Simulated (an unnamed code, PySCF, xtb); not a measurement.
Complex: CH4O (SMILES CO) (first 6 atoms) with CH5N (SMILES CN); geometry from B3LYP-D3(BJ)/def2-TZVP, rigid monomers moved along the line of their centres of mass till H6···N8 is 2.64 Å.
(charge 0, multiplicity 1):
```json
[
 {"atom": "C", "x (Å)": "0.7367", "y (Å)": "0.2766", "z (Å)": "0.2620"},
 {"atom": "O", "x (Å)": "0.5017", "y (Å)": "-0.9136", "z (Å)": "0.9811"},
 {"atom": "H", "x (Å)": "-0.1938", "y (Å)": "0.7666", "z (Å)": "-0.0550"},
 {"atom": "H", "x (Å)": "1.3031", "y (Å)": "0.0207", "z (Å)": "-0.6346"},
 {"atom": "H", "x (Å)": "1.3266", "y (Å)": "1.0048", "z (Å)": "0.8358"},
 {"atom": "H", "x (Å)": "0.0076", "y (Å)": "-0.6872", "z (Å)": "1.7961"},
 {"atom": "C", "x (Å)": "0.3944", "y (Å)": "0.1056", "z (Å)": "5.0285"},
 {"atom": "N", "x (Å)": "-0.8180", "y (Å)": "-0.1725", "z (Å)": "4.2502"},
 {"atom": "H", "x (Å)": "0.9008", "y (Å)": "0.9712", "z (Å)": "4.6009"},
 {"atom": "H", "x (Å)": "1.0728", "y (Å)": "-0.7430", "z (Å)": "4.9432"},
 {"atom": "H", "x (Å)": "0.2131", "y (Å)": "0.3020", "z (Å)": "6.0910"},
 {"atom": "H", "x (Å)": "-1.4594", "y (Å)": "0.6109", "z (Å)": "4.2826"},
 {"atom": "H", "x (Å)": "-1.3110", "y (Å)": "-0.9759", "z (Å)": "4.6222"}
]
```

Monomers are frozen at their geometry in the pair; levels with a basis set take the counterpoise correction.

Run with the unnamed code; PySCF for the dispersion terms; xtb for the GFN methods.

Task: What interaction energy does GFN-FF give?

Result: -21 kJ/mol
